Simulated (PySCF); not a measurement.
PySCF input:

```python
from pyscf import gto, scf, dft

mol = gto.M(
    atom='''
    Al   -0.00000000    0.00000000    0.00000000
    Cl   -1.74959185   -1.11322125   -0.16357785
    Cl    0.08094024    1.92977772   -0.77233253
    Cl    1.66865161   -0.81655647    0.93591038
    ''',
    basis='def2-tzvpd',
    charge=1,
    spin=1,
    verbose=4,
)

mf = scf.UHF(mol).density_fit(auxbasis='def2-universal-jkfit')
mf.conv_tol = 1e-9
mf.max_cycle = 100
mf.max_memory = 1500
mf.kernel()
if not mf.converged:
    mf = mf.newton()
    mf.kernel(mf.make_rdm1())
for _ in range(2):
    mo, _, stable, _ = mf.stability(return_status=True)
    if stable:
        break
    mf.kernel(mf.make_rdm1(mo, mf.mo_occ))
mf.analyze()
```

Task: Predict the final energy.

Result: -1620.27715 Eh (HF/def2-TZVPD).
